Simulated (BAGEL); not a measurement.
# C3H4O (SMILES OC1C=C1): RI-MP2/def2-SVPD (density fitting with qzvpp-jkfit)

What is the energy change on altering one bond length of C3H4O at RI-MP2/def2-SVPD (density fitting with qzvpp-jkfit)? 

The results are computed with BAGEL 1.2.2.

## 1. The system as given

C3H4O: 8 atoms, total charge 0, spin state singlet. SMILES: `OC1C=C1`. Geometry: relaxed at PBE0-D4/def2-TZVP. This is one conformer, not always the lowest.

Bond lengths: O1–C2 1.406 Å, C2–C3 1.467 Å, C2–C4 1.481 Å, C3–C4 1.296 Å, O1–H5 0.961 Å, C2–H6 1.092 Å, C3–H7 1.078 Å, C4–H8 1.078 Å. Some angles: O1–C2–C3 117.2°, O1–C2–C4 120.1°, C3–C2–C4 52.2°, C2–C3–C4 64.5°, C2–C4–C3 63.4°, O1–C2–H6 112.4°, C3–C2–H6 121.0°, C4–C2–H6 121.3°, C2–O1–H5 108.3°, C2–C3–H7 146.1°.

## 2. A single-point energy at RI-MP2/def2-SVPD (density fitting with qzvpp-jkfit)

mp2.json

```json
{ "bagel" : [

{
  "title" : "molecule",
  "basis" : "def2-svpd.json",
  "df_basis" : "qzvpp-jkfit",
  "angstrom" : "true",
  "geometry" : [
    { "atom" : "O", "xyz" : [      -0.597200,       0.916700,      -1.111900 ] },
    { "atom" : "C", "xyz" : [      -0.057900,       0.464200,       0.105400 ] },
    { "atom" : "C", "xyz" : [       1.028700,      -0.519500,       0.034500 ] },
    { "atom" : "C", "xyz" : [      -0.111200,      -0.974700,       0.451300 ] },
    { "atom" : "H", "xyz" : [      -1.441500,       1.337200,      -0.929800 ] },
    { "atom" : "H", "xyz" : [      -0.069800,       1.234900,       0.878700 ] },
    { "atom" : "H", "xyz" : [       2.052300,      -0.702700,      -0.248500 ] },
    { "atom" : "H", "xyz" : [      -0.711100,      -1.813300,       0.764600 ] }
  ]
},

{ "title" : "hf" },

{ "title" : "mp2", "ncore" : 4 }

]}
```

The basis set def2-SVPD is read from a file made from the Basis Set Exchange's data (not shown).

On the command line:

```
BAGEL_NUM_THREADS=1 BAGEL mp2.json > mp2.out
```

Log:

```text
* using 1 threads per process

  ===============================================================
  ===============================================================

  *** Geometry ***

  { "atom" : "O", "xyz" : [     -1.128544,      1.732312,     -2.101186 ] },
  { "atom" : "C", "xyz" : [     -0.109415,      0.877211,      0.199177 ] },
  { "atom" : "C", "xyz" : [      1.943961,     -0.981713,      0.065196 ] },
  { "atom" : "C", "xyz" : [     -0.210138,     -1.841916,      0.852833 ] },
  { "atom" : "H", "xyz" : [     -2.724040,      2.526942,     -1.757067 ] },
  { "atom" : "H", "xyz" : [     -0.131903,      2.333623,      1.660502 ] },
  { "atom" : "H", "xyz" : [      3.878285,     -1.327911,     -0.469597 ] },
  { "atom" : "H", "xyz" : [     -1.343784,     -3.426640,      1.444885 ] },

  Number of auxiliary basis functions:      374

  Since a DF basis is specified, we compute 2- and 3-index integrals:
    o Being stored without compression. Storage requirement is 0.040 GB

  Number of basis functions:      115
  Number of electrons      :       30

    * METHOD: MOLECULE                             0.18

  *** RHF ***

  === Nuclear Repulsion ===
   109.8352631102

      * DIIS with orbital gradients will be used.

  === RHF iteration (def2-svpd.json) ===
      0       -190.34069129          0.01773042           0.06
      1       -190.48456465          0.01226601           0.05
      2       -190.55241999          0.00166545           0.05
      3       -190.55437955          0.00058271           0.05
      4       -190.55455617          0.00010121           0.05
      5       -190.55456710          0.00003710           0.05
      6       -190.55456815          0.00001758           0.05
      7       -190.55456842          0.00000444           0.05
      8       -190.55456844          0.00000175           0.05
      9       -190.55456844          0.00000065           0.06
     10       -190.55456844          0.00000028           0.05
     11       -190.55456844          0.00000012           0.06
     12       -190.55456844          0.00000006           0.05
     13       -190.55456844          0.00000002           0.06
     14       -190.55456844          0.00000001           0.05
     15       -190.55456844          0.00000000           0.06
    * SCF iteration converged.

    * Permanent dipole moment:
           (    0.218889,     0.134687,    -0.613667) a.u.

    * METHOD: HF                                   1.01

  *** RHF ***

  === Nuclear Repulsion ===
   109.8352631102

      * DIIS with orbital gradients will be used.

  === RHF iteration (def2-svpd.json) ===
      0       -190.55456844          0.00000000           0.05
    * SCF iteration converged.

    * Permanent dipole moment:
           (    0.218889,     0.134687,    -0.613667) a.u.

  === DF-MP2 calculation ===

    * freezing 4 orbitals
    * 3-index integral transformation done
    * assembly done

      MP2 correlation energy:   -0.6059905940      0.05

      MP2 total energy:       -191.1605590357

    * METHOD: MP2                                  0.17

  ===============================================================
```

It took 1.5 s on 1 thread of Intel Xeon 6975P-C (Granite Rapids), shared host; peak memory 0.12 GiB.

## 3. The distorted shape, same level

input.json

```json
{ "bagel" : [

{
  "title" : "molecule",
  "basis" : "def2-svpd.json",
  "df_basis" : "qzvpp-jkfit",
  "angstrom" : "true",
  "geometry" : [
    { "atom" : "O", "xyz" : [      -0.587680,       0.300148,      -1.730532 ] },
    { "atom" : "C", "xyz" : [      -0.048380,      -0.152352,      -0.513232 ] },
    { "atom" : "C", "xyz" : [       1.038220,      -1.136052,      -0.584132 ] },
    { "atom" : "C", "xyz" : [      -0.101680,      -1.591252,      -0.167332 ] },
    { "atom" : "H", "xyz" : [      -1.431980,       0.720648,      -1.548432 ] },
    { "atom" : "H", "xyz" : [      -0.069800,       1.234900,       0.878700 ] },
    { "atom" : "H", "xyz" : [       2.061820,      -1.319252,      -0.867132 ] },
    { "atom" : "H", "xyz" : [      -0.701580,      -2.429852,       0.145968 ] }
  ]
},

{ "title" : "hf" },

{ "title" : "mp2", "ncore" : 4 }

]}
```

The basis set def2-SVPD is read from a file made from the Basis Set Exchange's data (not shown).

On the command line:

```
BAGEL_NUM_THREADS=1 BAGEL input.json > input.out
```

Log:

```text
* using 1 threads per process

  ===============================================================
  ===============================================================

  *** Geometry ***

  { "atom" : "O", "xyz" : [     -1.110554,      0.567198,     -3.270232 ] },
  { "atom" : "C", "xyz" : [     -0.091425,     -0.287904,     -0.969868 ] },
  { "atom" : "C", "xyz" : [      1.961951,     -2.146827,     -1.103850 ] },
  { "atom" : "C", "xyz" : [     -0.192147,     -3.007030,     -0.316212 ] },
  { "atom" : "H", "xyz" : [     -2.706050,      1.361827,     -2.926112 ] },
  { "atom" : "H", "xyz" : [     -0.131903,      2.333623,      1.660502 ] },
  { "atom" : "H", "xyz" : [      3.896275,     -2.493025,     -1.638642 ] },
  { "atom" : "H", "xyz" : [     -1.325794,     -4.591755,      0.275840 ] },

  Number of auxiliary basis functions:      374

  Since a DF basis is specified, we compute 2- and 3-index integrals:
    o Being stored without compression. Storage requirement is 0.040 GB

  Number of basis functions:      115
  Number of electrons      :       30

    * METHOD: MOLECULE                             0.16

  *** RHF ***

  === Nuclear Repulsion ===
   107.1876075445

      * DIIS with orbital gradients will be used.

  === RHF iteration (def2-svpd.json) ===
      0       -190.18330841          0.01783499           0.05
      1       -190.32425507          0.01381610           0.05
      2       -190.41425112          0.00184985           0.05
      3       -190.41736065          0.00063482           0.05
      4       -190.41766574          0.00016584           0.05
      5       -190.41770794          0.00005290           0.05
      6       -190.41771178          0.00002181           0.05
      7       -190.41771228          0.00000822           0.04
      8       -190.41771233          0.00000323           0.04
      9       -190.41771234          0.00000090           0.04
     10       -190.41771234          0.00000044           0.04
     11       -190.41771234          0.00000019           0.04
     12       -190.41771234          0.00000009           0.04
     13       -190.41771234          0.00000004           0.05
     14       -190.41771234          0.00000002           0.04
     15       -190.41771234          0.00000001           0.04
    * SCF iteration converged.

    * Permanent dipole moment:
           (    0.145958,     0.851897,    -0.045940) a.u.

    * METHOD: HF                                   0.89

  *** RHF ***

  === Nuclear Repulsion ===
   107.1876075445

      * DIIS with orbital gradients will be used.

  === RHF iteration (def2-svpd.json) ===
      0       -190.41771234          0.00000000           0.04
    * SCF iteration converged.

    * Permanent dipole moment:
           (    0.145958,     0.851897,    -0.045940) a.u.

  === DF-MP2 calculation ===

    * freezing 4 orbitals
    * 3-index integral transformation done
    * assembly done

      MP2 correlation energy:   -0.6211731422      0.04

      MP2 total energy:       -191.0388854863

    * METHOD: MP2                                  0.14

  ===============================================================
```

Run time: 1.4 s. Hardware: 1 thread of Intel Xeon 6975P-C (Granite Rapids), shared host; peak memory 0.12 GiB.

## 4. Results

Level: RI-MP2/def2-SVPD (density fitting with qzvpp-jkfit), 4 core orbitals frozen.

| quantity | value |
| --- | --- |
| first shape: total energy | -191.16056 Eh |
| first shape: correlation energy (4 core orbitals frozen) | -606.0 mEh |
| distorted shape: total energy | -191.03889 Eh |
| distorted shape: correlation energy (4 core orbitals frozen) | -621.2 mEh |
| energy change with the C2–H6 bond stretched from 1.092 to 1.965 Å | 3.311 eV |

One bond (distorted shape) is far stretched, which a spin-restricted single reference describes badly; perturbation theory on it can break down and give far too much correlation. With the C2–H6 bond stretched from 1.092 to 1.965 Å the energy rises by 3.31 eV (319 kJ/mol). The first shape isn't relaxed at this level, so the change isn't measured from a minimum. A restricted reference can't describe the breaking bond well at this length.
